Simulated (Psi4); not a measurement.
**BH3F− (SMILES [H][B-]([H])([H])F) at DLPNO-CCSD/cc-pVDZ (density fitting, density fitting for correlation, pno convergence tight)**

What is the energy change on altering one bond length of BH3F− at DLPNO-CCSD/cc-pVDZ (density fitting, density fitting for correlation, pno convergence tight)? 

Program for the calculation: Psi4 1.11.

1 further run of the same task is left out (set aside as unsound or not needed).

## 1. The molecule

BH3F− has 5 atoms, charge -1, and is taken as a singlet. As SMILES, `[H][B-]([H])([H])F`. The coordinates come from a GFN2-xTB relaxation.

Bond lengths: B1–F2 1.447 Å, B1–H3 1.227 Å, B1–H4 1.228 Å, B1–H5 1.226 Å. Angles: F2–B1–H3 108.4°, F2–B1–H4 108.4°, F2–B1–H5 108.4°, H3–B1–H4 110.5°, H3–B1–H5 110.6°, H4–B1–H5 110.5°.

## 2. A single-point energy at DLPNO-CCSD/cc-pVDZ (density fitting, density fitting for correlation, pno convergence tight)

job.in reads:

```
memory 1600 mb

molecule {
  -1 1
  B     -0.000350     0.000360    -0.057130
  F      0.012500    -0.020940     1.389230
  H      1.160070     0.011720    -0.454270
  H     -0.590550     1.012650    -0.424140
  H     -0.581670    -1.003790    -0.453700
  units angstrom
  symmetry c1
}

set basis cc-pVDZ
set reference rhf
set freeze_core true
set pno_convergence tight
set scf_type df

energy('dlpno-ccsd')
print_variables()
```

Launch:

```
$ psi4 job.in job.out -n 1
```

job.out:

```text
[...]
  Running in c1 symmetry.
[...]
  Nuclear repulsion =   30.296986634617177
[...]
  Multiplicity = 1
[...]
  Nalpha       = 9
  Nbeta        = 9
[...]
    Number of basis functions: 43
[...]
   @DF-RHF iter   1:  -125.84028721942849   -8.30882e-01   7.64903e-03 ADIIS/DIIS
[...]
    Orbital Energies [Eh]
    ---------------------
    Doubly Occupied:
       1A    -25.976117     2A     -7.341244     3A     -1.271902
       4A     -0.482142     5A     -0.366118     6A     -0.366064
       7A     -0.329380     8A     -0.175706     9A     -0.175395
[...]
  @DF-RHF Final Energy:  -125.89465514298526
   => Energetics <=
    Nuclear Repulsion Energy =             30.2969866346171770
    One-Electron Energy =                -239.4151486589638580
    Two-Electron Energy =                  83.2235068813614163
    Total Energy =                       -125.8946551429852576
[...]
 Multipole Moments:
 ------------------------------------------------------------------------------------
     Multipole            Electronic (a.u.)      Nuclear  (a.u.)        Total (a.u.)
 ------------------------------------------------------------------------------------
 L = 1.  Multiply by 2.5417464519 to convert [e a0] to [Debye]
 Dipole X            :          0.0379454           -0.0289836            0.0089618
 Dipole Y            :         -0.0649887            0.0490440           -0.0159446
 Dipole Z            :          4.0994634           -3.1816677            0.9177957
 Magnitude           :                                                    0.9179780
[...]
   * WARNING: This answer will likely vary from one obtained by a energy('dlpno-mp2') call
                due to lack of a semi-canonical MP2 prescreening step in DLPNO-MP2, as well
[...]
  @LCCSD iter   9:  -0.331955835744 -3.016e-08  9.981e-07  2.225e-07        0
[...]
  "DLPNO PNO TRUNCATION ERROR"  =>      -0.000035548268
  "DLPNO SC-LMP2 PAIR ENERGY"   =>       0.000000000000
[...]
```

Wall time 3.9 s (1 thread of AMD EPYC 7B13 (Zen 3), shared host); peak memory 0.24 GiB.

## 3. The distorted shape at the same level

calc.dat reads:

```
memory 1.6 GB

molecule mol {
  -1 1
  B      0.00176689    -0.00334482     0.16539450
  F      0.02362158    -0.03957087     2.62526422
  H      2.19464288     0.01812247    -0.58509133
  H     -1.11354946     1.90960604    -0.52815389
  H     -1.09676870    -1.90091330    -0.58401419
  units au
  symmetry c1
}

set {
  reference rhf
  freeze_core true
  pno_convergence tight
  scf_type df
}

energy_value, wavefunction = energy("dlpno-ccsd/cc-pVDZ", return_wfn=True)
```

Launch:

```
$ psi4 -i calc.dat -o calc.out -n 1
```

calc.out:

```text
[...]
  Running in c1 symmetry.
[...]
  Nuclear repulsion =   32.513263669659104
[...]
  Multiplicity = 1
[...]
  Nalpha       = 9
  Nbeta        = 9
[...]
    Number of basis functions: 43
[...]
   @DF-RHF iter   1:  -125.81743570273527   -6.23305e-01   7.88715e-03 ADIIS/DIIS
[...]
    Orbital Energies [Eh]
    ---------------------
    Doubly Occupied:
       1A    -25.990314     2A     -7.328238     3A     -1.324795
       4A     -0.511757     5A     -0.405421     6A     -0.405358
       7A     -0.339436     8A     -0.157484     9A     -0.157183
[...]
  @DF-RHF Final Energy:  -125.87762514938885
   => Energetics <=
    Nuclear Repulsion Energy =             32.5132636696591035
    One-Electron Energy =                -243.5418069613435250
    Two-Electron Energy =                  85.1509181422955805
    Total Energy =                       -125.8776251493888481
[...]
 Multipole Moments:
 ------------------------------------------------------------------------------------
     Multipole            Electronic (a.u.)      Nuclear  (a.u.)        Total (a.u.)
 ------------------------------------------------------------------------------------
 L = 1.  Multiply by 2.5417464519 to convert [e a0] to [Debye]
 Dipole X            :          0.0380134           -0.0270948            0.0109186
 Dipole Y            :         -0.0652064            0.0459132           -0.0192932
 Dipole Z            :          4.0984257           -2.9690480            1.1293777
 Magnitude           :                                                    1.1295952
[...]
   * WARNING: This answer will likely vary from one obtained by a energy('dlpno-mp2') call
                due to lack of a semi-canonical MP2 prescreening step in DLPNO-MP2, as well
[...]
  @LCCSD iter   9:  -0.330019380846 -4.784e-08  9.072e-07  1.865e-07        0
[...]
```

Wall time 4.2 s (1 thread of AMD EPYC 7B13 (Zen 3), shared host); peak memory 0.23 GiB.

## 4. Outcome

At DLPNO-CCSD/cc-pVDZ (density fitting, density fitting for correlation, pno convergence tight), 2 core orbitals frozen:

```
                                                              quantity          value
                                             first shape: total energy  -126.22665 Eh
                      first shape: HOMO energy (Hartree–Fock orbitals)       -4.77 eV
                      first shape: LUMO energy (Hartree–Fock orbitals)       11.97 eV
    first shape: HOMO–LUMO gap (to an unbound level, set by the basis)       16.74 eV
              first shape: correlation energy (2 core orbitals frozen)     -332.0 mEh
                                            first shape: T1 diagnostic          0.010
                                         distorted shape: total energy  -126.20768 Eh
                  distorted shape: HOMO energy (Hartree–Fock orbitals)       -4.28 eV
                  distorted shape: LUMO energy (Hartree–Fock orbitals)       12.08 eV
distorted shape: HOMO–LUMO gap (to an unbound level, set by the basis)       16.36 eV
          distorted shape: correlation energy (2 core orbitals frozen)     -330.1 mEh
                                        distorted shape: T1 diagnostic          0.009
     energy change with the B1–F2 bond shortened from 1.447 to 1.302 Å       0.516 eV
```

With the B1–F2 bond shortened from 1.447 to 1.302 Å the energy rises by 0.52 eV (49.8 kJ/mol). The first shape isn't relaxed at this level, so the change isn't measured from a minimum.
